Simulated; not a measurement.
Input file:

```yaml
crystal:
  periodic: [false, false, false]
  atoms:
    - {symbol: Si, position_ang: [-1.746048, 0.000000, 0.000000]}
    - {symbol: H, position_ang: [-2.240920, 1.399708, 0.000000]}
    - {symbol: H, position_ang: [-2.240919, -0.699854, 1.212183]}
    - {symbol: H, position_ang: [-2.240920, -0.699854, -1.212182]}
    - {symbol: H, position_ang: [0.226952, 0.000000, 0.000000]}
    - {symbol: N, position_ang: [2.672036, 0.000000, -0.000001]}
    - {symbol: C, position_ang: [1.511952, 0.000000, 0.000000]}
basis:
  gaussian: {orbitals: cc-pVDZ}
magnetization: {spin_polarized: false, initial_magnetization: 1}
correlation: {method: fic_nevpt4_sd, electrons: outside_noble_gas, active_space: {window: {electrons: 9, orbitals: 9}}}
```

```sh
$ dft run in.yaml --threads 2 --pin off --events-out ev --progress --plain --max-ram 16896MiB --backend cuda --devices 0, --max-vram 18GiB
```

Output:

```
625 factors; integrals over basis functions are off by at most 1.4e-3 eV
mean field evaluation 1: about -10431.8822 eV, gradient 2.8e1 eV
mean field evaluation 2: about -10431.8864 eV, gradient 2.8e1 eV
mean field evaluation 4: about -10434.5370 eV, gradient 3.5e0 eV
mean field evaluation 8: about -10434.6289 eV, gradient 7.3e-2 eV
mean field -10434.62894711 eV, -383.4655409608 hartree, gradient 2.3e-6 eV, S^2 0.750000; 0 other end points of the search recorded, 0 dependent functions left out
reference -10434.62894711 eV, -383.4655409608 hartree; 16, 15 occupied and 50, 51 virtual orbitals, 625 factors
state -10438.70517957 eV, -383.6153397407 hartree
state -10438.70517957 eV, -383.6153397407 hartree; corrected -10446.59032965 eV, -383.9051136613 hartree
Total energy: -10446.59032965 eV, -383.9051136613 hartree
```

Natural occupations: 1.9805 1.9688 1.9356 1.9356 1.0026 0.0649 0.0649 0.0315 0.0155.

For the same geometry and basis UCCSDT(Q) lies 190.4 meV lower.

Ran on 2 threads of AMD EPYC 7R13 with a shared H100 80 GB, shared host: 8 s wall, 0.88 GiB peak host memory.
